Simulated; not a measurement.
A nudged elastic band was laid between two geometries of BH4N + FH (8 atoms, charge 0, multiplicity 1).

Level of theory: RKS BLYP-D4/def2-SVP.

- movable images: 5
- climbing image: yes
- spring: 5.0 eV/Å²
- optimiser: quadratic models (default)
- start path: through a guess of the saddle point
- force threshold: 0.05 eV/Å
- iteration limit: 60
- end points: relaxed

First end point:

```xyz
8
Properties=species:S:1:pos:R:3
B 0.035 -0.265 0.234
N 0.021 -0.174 1.646
H -0.815 -0.365 2.205
H 0.877 -0.142 2.207
H 1.096 -0.170 -0.337
H -1.013 -0.447 -0.340
F -0.326 2.481 0.743
H -0.222 1.680 1.245
```

Last end point:

```xyz
8
Properties=species:S:1:pos:R:3
B 0.021 0.398 0.076
N -0.114 0.214 1.759
H -0.347 -0.759 2.009
H 0.771 0.461 2.231
H 0.934 -0.382 -0.212
H -1.102 0.085 -0.328
F 0.341 1.753 -0.072
H -0.850 0.828 2.140
```

Question: Which bonds break or form, and what moves?

Answer: Bonds broken: F7–H8. Bonds formed: B1–F7, N2–H8. BH4N + FH becomes BFH5N.

Question: Give the energies along the band, and the barrier.

Answer: It converged. The highest image is number 2 of 0 to 6, 32.3 kJ/mol above the first end and 120.1 kJ/mol above the last; the last end lies 87.9 kJ/mol below the first. A vibrational analysis at the climbing image gives one clearly imaginary mode, 584i cm⁻¹: a first-order saddle point. The orbitals stay closed-shell, which can raise the energy where a bond breaks towards radicals; this wasn't checked here.

| image | path coordinate (Å) | energy (kJ/mol) | F7–H8 (Å) | B1–F7 (Å) | N2–H8 (Å) |
| --- | --- | --- | --- | --- | --- |
| 0 | 0.00 | 0.0 | 0.95 | 2.82 | 1.91 |
| 1 | 0.47 | 9.1 | 0.96 | 2.34 | 1.77 |
| 2 | 0.94 | 32.3 | 1.08 | 1.82 | 1.44 |
| 3 | 1.50 | -52.7 | 1.66 | 1.48 | 1.06 |
| 4 | 2.06 | -82.8 | 2.30 | 1.41 | 1.03 |
| 5 | 2.63 | -85.9 | 2.47 | 1.40 | 1.03 |
| 6 | 3.19 | -87.9 | 2.68 | 1.40 | 1.03 |

Question: What is the geometry of the highest image?

Answer: 
```xyz
8
Properties=species:S:1:pos:R:3:forces:R:3
B -0.007 0.087 0.236 0.00 0.01 0.01
N -0.012 0.059 1.754 -0.01 0.00 0.01
H -0.807 -0.384 2.226 0.01 -0.01 0.00
H 0.863 -0.163 2.239 0.00 0.00 0.00
H 1.079 -0.019 -0.288 0.00 0.00 0.00
H -1.020 -0.301 -0.301 0.00 0.00 0.00
F -0.248 1.889 0.379 0.00 0.00 0.00
H -0.194 1.431 1.360 0.01 0.00 -0.01
```

Question: What are the harmonic wavenumbers there?

Answer: 584i, 435, 479, 712, 717, 783, 851, 964, 1091, 1148, 1189, 1224, 1535, 1944, 2516, 2616, 3435, 3521 cm⁻¹.

The run took 120 s on 1 thread of Arm Neoverse V1, with other jobs on the host, peak memory 0.11 GiB.
